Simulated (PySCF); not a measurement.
Gas-phase reaction: 2 H2CSiH2 + 2 C4H8 (1-butene) = 2 (CH3)3Si + C4H6 (butadiene)

Energies from PySCF, thermal terms from the rigid-rotor harmonic-oscillator model, ideal gas at 1 bar. S°(298 K) at PBE0/def2-TZVP differs from the NASA 1993 table for C4H8 (1-butene) (-15 J/mol/K); whether the harmonic model or the table's entry is off was not settled. † marks an energy on the PBE0/def2-TZVP geometry and frequencies; other levels use their own. 6-31G* has spherical d functions here. Open shells (unrestricted): (CH3)3Si (multiplicity 2); the rest are closed-shell singlets. B3LYP is the form with VWN-RPA correlation. H2CSiH2, (CH3)3Si: computed as isolated molecules; such fragments, hydroxides, amides, oligomers or adducts are transient or little studied in the gas. The harmonic model lacks anharmonicity and excited electronic states, which grow with temperature; levels with a mode under 35 cm⁻¹ are left out. Internal rotation in C4H8 (1-butene), (CH3)3Si, C4H6 (butadiene) is treated as a harmonic vibration of one conformer, which makes the entropy rough.

ΔH° and ΔS° at 298 K: B3LYP/6-31G* -214 kJ, -124 J/K; B3LYP/def2-TZVP† -216 kJ, -124 J/K; HF/def2-TZVP† -292 kJ, -124 J/K.

Task: With the heat capacities included, give log10 K (1 bar) at 500, 600, 1000, 1200, 2000 K from B3LYP/6-31G*, B3LYP/def2-TZVP†, HF/def2-TZVP†.

Result: 
| T (K) | B3LYP/6-31G* | B3LYP/def2-TZVP† | HF/def2-TZVP† |
|---|---|---|---|
| 500 | 16.0 | 16.2 | 24.2 |
| 600 | 12.3 | 12.6 | 19.2 |
| 1000 | 5.1 | 5.3 | 9.3 |
| 1200 | 3.4 | 3.5 | 6.8 |
| 2000 | -0.1 | 0.1 | 2.1 |
